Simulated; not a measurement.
Molecule: C$_{7}$H$_{14}$ (charge 0, singlet). SMILES: C(C=C)CCCC
Coordinates optimised at B3LYP-D3(BJ)/def2-TZVP:
```xyz
21

C      3.6805    -0.1131     0.1284
C      2.2922    -0.7454     0.1638
C      1.1714     0.2561    -0.1033
C     -0.2209    -0.3666    -0.0667
C     -1.3408     0.6465    -0.3310
C     -2.7003     0.0207    -0.3388
C     -3.6874     0.3199     0.4958
H      3.8821     0.3376    -0.8465
H      3.7725     0.6744     0.8804
H      4.4616    -0.8506     0.3218
H      2.2374    -1.5515    -0.5752
H      2.1285    -1.2161     1.1386
H      1.3325     0.7267    -1.0799
H      1.2263     1.0644     0.6347
H     -0.3890    -0.8365     0.9074
H     -0.2795    -1.1712    -0.8077
H     -1.3051     1.4401     0.4209
H     -1.1564     1.1238    -1.3009
H     -2.8614    -0.7508    -1.0886
H     -3.5702     1.0798     1.2606
H     -4.6471    -0.1784     0.4453
```
Charge 0, spin multiplicity 1.


Property: enthalpy of formation at 298 K (from the atomisation energy, B3LYP-D3(BJ)/def2-TZVP harmonic zero-point and thermal terms from the program, and the atoms' enthalpies of formation in the G2/97 table; no spin-orbit terms, and no core term in the frozen-core levels), in kcal/mol. Correlated levels leave the core frozen unless marked. UHF or UKS for open shells. Spin-orbit coupling is left out. Non-relativistic. The coupled-cluster limit lacks core correlation, which all-electron functionals hold. Basis-set limits of correlation are two-point, X^-3; Hartree-Fock from the larger set. [CCSD(T)-MP2]/basis is that difference in the basis named.

| level | program | enthalpy of formation at 298 K (kcal/mol) |
|---|---|---|
| HF/cc-pVTZ | unnamed code | 475.3 |
| PBE/def2-TZVPD | unnamed code | -39.9 |

Q: Estimate the value at RI-MP2/CBS(aug-cc-pVTZ,aug-cc-pVQZ)+[CCSD(T)-MP2]/aug-cc-pVTZ as computed with an electronic-structure code.

A: -12.2 kcal/mol, so PBE/def2-TZVPD differs from it by -27.7 kcal/mol.
